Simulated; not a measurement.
```yaml
crystal:
  periodic: [false, false, false]
  atoms:
    - {symbol: C, position_ang: [-0.170083, -0.732794, 0.029268]}
    - {symbol: C, position_ang: [0.170057, 0.732802, -0.028722]}
    - {symbol: C, position_ang: [1.212372, -0.278861, 0.063213]}
    - {symbol: C, position_ang: [-1.212345, 0.278843, -0.063769]}
basis:
  gaussian: {orbitals: cc-pVDZ, nuclear_model: gaussian}
hamiltonian: {xc: {name: HF}}
correlation: {method: bccd_t}
charge: 1
```

```sh
$ dft run in.yaml --threads 4 --pin off --events-out ev --progress --plain --max-ram 3916MiB
```

It prints (some lines left out):

```
Error: YAML parse error: error: line 12 column 1: unknown field `charge`, expected one of crystal, accuracy, basis, kpoints, hamiltonian, magnetization, projection, total_charge, correlation, batch, efield, external_charges, scf, relax, neb, saddle, md, ramp, phonons, dielectric, real_time, elastic, magnetic_configurations, gw, evaluate, workflow, output, checkpoint, execution
10 | hamiltonian: {xc: {name: HF}}
11 | correlation: {method: bccd_t}
12 | charge: 1
```

What is wrong with this run?

The input holds a key that doesn't belong there (the charge goes under total_charge). The program refused the input.

The run behind this (4 atoms in its input) lasted 0.05 s of wall time on 4 threads of Arm Neoverse V1. The host was shared with other jobs. The program was a development build.
